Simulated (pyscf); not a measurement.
# Substitution at B: H₂N–B(NH₂)–Cl + H• → H₂N–BH–NH₂ + Cl•

Gas phase, doublet surface, charge 0. Bonds broken: B1–Cl2. Bonds formed: B1–H9. Optimised with ωB97X-D3(BJ)/def2-SVP in PySCF.

Transition state (Å):

```xyz
9

B     -0.6636     0.2699    -0.1754
Cl    -1.3372     0.3878     1.8134
N      0.3710    -0.6947    -0.3414
N     -1.7037     0.4963    -1.1216
H      1.0452    -0.8830     0.3868
H      0.4227    -1.3258    -1.1297
H     -1.8253    -0.0593    -1.9576
H     -2.4626     1.1360    -0.9344
H     -0.2555     1.3679     0.4120
```

One imaginary mode, 304i cm⁻¹; descent along it reached the two sides named, in the forms told below.

| bond | change | reactant side (Å) | saddle | product side |
|---|---|---|---|---|
| B1–Cl2 | breaks | 1.798 | 2.103 | 2.7 |
| B1–H9 | forms | 3.7 | 1.310 | 1.260 |

Electronic energies relative to the separated reactants (kJ/mol):

```json
[
 {"level": "ωB97X-D3(BJ)/def2-TZVP", "barrier": "50.2", "reaction energy": "+61.1", "reverse barrier": "-10.9"},
 {"level": "PBE/def2-TZVP", "barrier": "16.0", "reaction energy": "+69.0", "reverse barrier": "-53.0"},
 {"level": "r²SCAN/def2-TZVP", "barrier": "20.9", "reaction energy": "+64.9", "reverse barrier": "-44.0"},
 {"level": "B3LYP-D3(BJ)/def2-TZVP", "barrier": "23.9", "reaction energy": "+42.9", "reverse barrier": "-19.1"},
 {"level": "PBE0-D3(BJ)/def2-TZVP", "barrier": "35.7", "reaction energy": "+68.0", "reverse barrier": "-32.3"},
 {"level": "M06-2X/def2-TZVP", "barrier": "50.9", "reaction energy": "+60.8", "reverse barrier": "-9.8"},
 {"level": "ωB97M-D3(BJ)/def2-TZVP", "barrier": "49.3", "reaction energy": "+57.1", "reverse barrier": "-7.8"},
 {"level": "HF/def2-TZVP", "barrier": "123.5", "reaction energy": "+25.1", "reverse barrier": "98.4"}
]
```

With ωB97M-D3(BJ)/def2-TZVP energies and thermal terms (ideal gas, 1 atm, RRHO with modes under 100 cm⁻¹ raised to 100, one conformer, R ln 2 for chiral ones without a mode under 150 cm⁻¹), in kJ/mol:

```csv
T (K),ΔH‡,ΔG‡,ΔH,ΔG
298,56.8,81.7,+74.3,+70.9
600,53.1,108.5,+70.3,+69.2
900,50.2,136.9,+67.4,+69.3
1200,48.0,166.1,+65.5,+70.2
```

On the product side the descent ends in a complex, 26.0 kJ/mol under the separated species and 15.1 kJ/mol under the saddle at ωB97X-D3(BJ)/def2-TZVP. At ωB97X-D3(BJ)/def2-TZVP, B3LYP-D3(BJ), M06-2X, ωB97M-D3(BJ) the saddle lies under the separated products, which points to a path from their complex (located at ωB97X-D3(BJ) alone), and parting the products costs more than the saddle. At PBE, r²SCAN, PBE0-D3(BJ) this geometry lies still further under the separated products. These are single points on another level's saddle, and without the complex's energy at these levels they don't tell whether a barrier from the complex remains. This is the saddle that the search found; another between the same sides may lie lower. The angle at the attacked B is 68° (front-side attack). Left out: orbital degeneracy and the spin-orbit lowering of Cl.
